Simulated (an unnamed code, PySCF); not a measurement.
System: sum formula SiN2H5, net charge 0, doublet state. It need not be the lowest isomer of its formula. SMILES: N[SiH]N
Coordinates optimised at B3LYP-D3(BJ)/def2-TZVP (unnamed code):
```xyz
8

N      1.3748    -0.3507     0.2895
Si    -0.0161     0.4370    -0.3625
N     -1.3737    -0.4407     0.2172
H      2.2439     0.1525     0.3827
H      1.5329    -1.3328     0.1223
H      0.1277     1.8515     0.1208
H     -2.2637    -0.4337    -0.2503
H     -1.4226    -0.8154     1.1530
```
Charge 0, spin multiplicity 2.


Property: enthalpy of formation at 298 K (from the atomisation energy, B3LYP-D3(BJ)/def2-TZVP harmonic zero-point and thermal terms from PySCF, and the atoms' enthalpies of formation in the G2/97 table, which holds older values for B and Si; no spin-orbit terms, and no core term in the frozen-core levels), in kcal/mol. Cores are frozen in the correlated levels unless marked. Open shells are spin-unrestricted. No spin-orbit coupling. Non-relativistic. The coupled-cluster limit lacks core correlation, which all-electron functionals hold. Basis-set limits of correlation are two-point, X^-3; Hartree-Fock from the larger set. The bracket is a focal-point correction in the basis named.

| level | program | enthalpy of formation at 298 K (kcal/mol) |
|---|---|---|
| HF/def2-TZVPPD | unnamed code | 202.2 |
| PBE-D4/def2-TZVPD | unnamed code + dftd4 | -7.0 |
| PBE0/def2-TZVPD | unnamed code | 9.5 |
| MP2/def2-SVP | unnamed code | 60.9 |
| MP2/def2-QZVPP | unnamed code | 7.3 |
| MP2/CBS(cc-pV(T+d)Z,cc-pV(Q+d)Z) | unnamed code | -1.0 |
| SCS-MP2/STO-3G | unnamed code | 101.3 |
| SCS-MP2/cc-pV(D+d)Z | unnamed code | 72.3 |
| CCSD/cc-pV(D+d)Z | unnamed code | 84.5 |
| CCSD/def2-TZVPPD | unnamed code | 32.8 |
| CCSD/CBS(cc-pV(T+d)Z,cc-pV(Q+d)Z) | unnamed code | 14.5 |
| CCSD(T)/def2-TZVPPD | unnamed code | 23.7 |
| CCSD(T)/aug-cc-pV(Q+d)Z | unnamed code | 10.3 |
| RI-MP2/CBS(def2-TZVPP,def2-QZVPP)+[CCSD(T)-MP2]/def2-SVP | unnamed code | 1.7 |
| CCSD(T)/CBS(aug-cc-pV(T+d)Z,aug-cc-pV(Q+d)Z) | unnamed code | 3.6 |
